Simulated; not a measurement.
# Nudged elastic band run: BCl2H

input.yaml

```yaml
crystal:
  periodic: [false, false, false]
  atoms:
    - { symbol: B, position_ang: [0.21478, 0.0, 0.265545] }
    - { symbol: H, position_ang: [0.000693, 0.0, 1.44663] }
    - { symbol: Cl, position_ang: [1.857628, 0.0, -0.307247] }
    - { symbol: Cl, position_ang: [-1.117101, 0.0, -0.852928] }
basis:
  gaussian: { orbitals: def2-SVP }
hamiltonian:
  xc: pbe0
neb:
  order_check: false
  images: 9
  f_tol: 0.05
  max_iterations: 60
  final_atoms:
    - { symbol: B, position_ang: [-0.6676082, 0.0, -0.20100845] }
    - { symbol: H, position_ang: [1.31267184, 0.0, 0.57946847] }
    - { symbol: Cl, position_ang: [2.543613, 0.0, 1.03575758] }
    - { symbol: Cl, position_ang: [-2.23267664, 0.0, -0.8622176] }
  initial_path:
    images:
      - { positions_ang: [[0.21478, 0.0, 0.265545], [0.000693, 0.0, 1.44663], [1.857628, 0.0, -0.307247], [-1.117101, 0.0, -0.852928]] }
      - { positions_ang: [[0.17215814, 0.0, 0.21186523], [0.10092778, 0.0, 1.41611055], [1.89616889, 0.0, -0.20321572], [-1.21325481, 0.0, -0.87276005]] }
      - { positions_ang: [[0.12953629, 0.0, 0.15818545], [0.20116256, 0.0, 1.3855911], [1.93470978, 0.0, -0.09918445], [-1.30940863, 0.0, -0.8925921]] }
      - { positions_ang: [[0.08691443, 0.0, 0.10450568], [0.30139734, 0.0, 1.35507165], [1.97325067, 0.0, 0.00484683], [-1.40556244, 0.0, -0.91242416]] }
      - { positions_ang: [[0.04429258, 0.0, 0.0508259], [0.40163212, 0.0, 1.3245522], [2.01179156, 0.0, 0.1088781], [-1.50171625, 0.0, -0.93225621]] }
      - { positions_ang: [[0.00167072, 0.0, -0.00285387], [0.50186689, 0.0, 1.29403275], [2.05033245, 0.0, 0.21290938], [-1.59787006, 0.0, -0.95208826]] }
      - { positions_ang: [[-0.13218506, 0.0, -0.04248479], [0.66402788, 0.0, 1.1511199], [2.14898856, 0.0, 0.37747902], [-1.72483138, 0.0, -0.93411413]] }
      - { positions_ang: [[-0.26604085, 0.0, -0.0821157], [0.82618887, 0.0, 1.00820704], [2.24764467, 0.0, 0.54204866], [-1.85179269, 0.0, -0.91614]] }
      - { positions_ang: [[-0.39989663, 0.0, -0.12174662], [0.98834986, 0.0, 0.86529419], [2.34630078, 0.0, 0.7066183], [-1.97875401, 0.0, -0.89816586]] }
      - { positions_ang: [[-0.53375241, 0.0, -0.16137754], [1.15051085, 0.0, 0.72238133], [2.44495689, 0.0, 0.87118794], [-2.10571532, 0.0, -0.88019173]] }
      - { positions_ang: [[-0.6676082, 0.0, -0.20100845], [1.31267184, 0.0, 0.57946847], [2.543613, 0.0, 1.03575758], [-2.23267664, 0.0, -0.8622176]] }
```

Run as:

```bash
$ dft run input.yaml --threads 1 --pin off --max-ram 2048MiB --backend cpu --events-out ev --progress --plain --runs-dir out
```

Output, in part (warnings, iteration lines, the closing report on the highest movable image, with atoms numbered from 0):

```
NEB end point (image 0): max|allowed force component| = 2.463e-2 eV/Å (the criterion of neb.relax_end_points is 1.000e-2)
NEB end point (image 10): max|allowed force component| = 3.027e-3 eV/Å (the criterion of neb.relax_end_points is 1.000e-2)
NEB iter   1: max|band force component| = 4.025e0 eV/Å  barrier→ = 5.0151 eV  barrier← = 1.1787 eV  Δτ_max = 0.2000 Å  (289 SCF iters)
NEB iter   2: max|band force component| = 2.452e0 eV/Å  barrier→ = 4.3924 eV  barrier← = 0.5560 eV  Δτ_max = 0.2000 Å  (268 SCF iters)
NEB iter   3: max|band force component| = 2.983e0 eV/Å  barrier→ = 4.3177 eV  barrier← = 0.4813 eV  Δτ_max = 0.1018 Å  (274 SCF iters)
NEB iter   4: max|band force component| = 1.385e0 eV/Å  barrier→ = 4.2994 eV  barrier← = 0.4630 eV  Δτ_max = 0.1407 Å  (273 SCF iters)
NEB iter   5: max|band force component| = 1.153e0 eV/Å  barrier→ = 4.2741 eV  barrier← = 0.4377 eV  Δτ_max = 0.1422 Å  (278 SCF iters)
NEB iter   6: max|band force component| = 9.620e-1 eV/Å  barrier→ = 4.0728 eV  barrier← = 0.2363 eV  Δτ_max = 0.1918 Å  (265 SCF iters)
NEB iter   7: max|band force component| = 9.157e-1 eV/Å  barrier→ = 3.9936 eV  barrier← = 0.1571 eV  Δτ_max = 0.0829 Å  (258 SCF iters)
NEB iter   8: max|band force component| = 6.397e-1 eV/Å  barrier→ = 3.9647 eV  barrier← = 0.1283 eV  Δτ_max = 0.1967 Å  (254 SCF iters)
NEB iter   9: max|band force component| = 4.868e0 eV/Å  barrier→ = 4.1776 eV  barrier← = 0.3412 eV  Δτ_max = 0.0981 Å  (271 SCF iters)
NEB iter  10: max|band force component| = 3.414e-1 eV/Å  barrier→ = 3.9551 eV  barrier← = 0.1187 eV  CI = image 5  Δτ_max = 0.0786 Å  (267 SCF iters)
NEB iter  11: max|band force component| = 2.229e-1 eV/Å  barrier→ = 3.9684 eV  barrier← = 0.1320 eV  CI = image 5  Δτ_max = 0.0475 Å  (265 SCF iters)
NEB iter  12: max|band force component| = 6.609e-2 eV/Å  barrier→ = 3.9620 eV  barrier← = 0.1256 eV  CI = image 5  Δτ_max = 0.0147 Å  (271 SCF iters)
NEB iter  13: max|band force component| = 4.116e-2 eV/Å  barrier→ = 3.9616 eV  barrier← = 0.1252 eV  CI = image 5  Δτ_max = 0.0000 Å  (487 SCF iters)
Total energy: -25718.36326085 eV, -945.1324173035 hartree
Atom 0 at    -0.542491     0.000000     0.425331 Å, force     0.005680     0.000000     0.023888 eV/Å
Atom 1 at     0.761962    -0.000000     0.962157 Å, force     0.006771    -0.000000    -0.043747 eV/Å
Atom 2 at     2.088455     0.000000     0.216602 Å, force    -0.031182     0.000000     0.016164 eV/Å
Atom 3 at    -1.351926    -0.000000    -1.052090 Å, force     0.018730    -0.000000     0.003695 eV/Å
Dipole moment:    -0.692087    -0.000000    -0.199794 e Å
```

The run converged. Neighbouring images differ by up to 1.5 eV, so the band resolves the path poorly. A vibrational analysis at the climbing image gives one clearly imaginary mode, 487i cm⁻¹: a first-order saddle point. The orbitals stay closed-shell, which can raise the energy where a bond breaks towards radicals; this wasn't checked here.

Final band (atoms are numbered from 1 in the order of the input):

```csv
image,path coordinate (Å),energy (eV),B1–H2 (Å),B1–Cl3 (Å),H2–Cl3 (Å)
0,0.00,0.00,1.20,1.74,2.55
1,0.28,0.32,1.18,1.77,2.28
2,0.57,1.42,1.16,1.94,2.06
3,0.85,2.87,1.17,2.20,1.90
4,1.14,3.76,1.25,2.44,1.73
5,1.42,3.96,1.41,2.64,1.52
6,1.78,3.89,1.76,2.94,1.36
7,2.14,3.86,1.96,3.16,1.33
8,2.50,3.85,2.04,3.30,1.32
9,2.86,3.84,2.10,3.39,1.31
10,3.22,3.84,2.13,3.44,1.31
```

Time of the run: 2.5 min on 1 thread of Arm Neoverse V1, with other jobs on the host, peak memory 0.1 GiB.
